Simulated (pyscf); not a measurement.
Single points on ωB97X-D3(BJ)/def2-SVP structures (PySCF, gas phase).

Problem. For the elementary gas-phase step O=V(Cl)(Cl)–Cl + hydrogen (H₂) -> HO–VH(Cl)(Cl)–Cl (singlet surface; H–H broken, H–O, H–V formed), what barrier and reaction energy does ωB97M-D3(BJ)/def2-TZVP give, measured from the separated reactants?

Solution. ΔE‡ = 47.0 kcal/mol, ΔE = +20.7 kcal/mol. Zero-point energy shifts the barrier by +2.6 kcal/mol. It is an addition of H₂ across the V=O bond, with an imaginary mode of 1676i cm⁻¹. At the saddle there is also a short contact between V and the hydrogen that goes to O, which neither side keeps. From the product side, [HO–V(Cl)(Cl)–Cl]• + H• lies, by one bond made or cut, 9.2 kcal/mol under this saddle at ωB97M-D3(BJ)/def2-TZVP. The same reactants have a lower exit, to O=VH(Cl)–Cl + HCl (barrier +34.0 kcal/mol at ωB97M-D3(BJ)/def2-TZVP, against +47.0 kcal/mol here). This is the saddle that the search found; another between the same sides may lie lower.
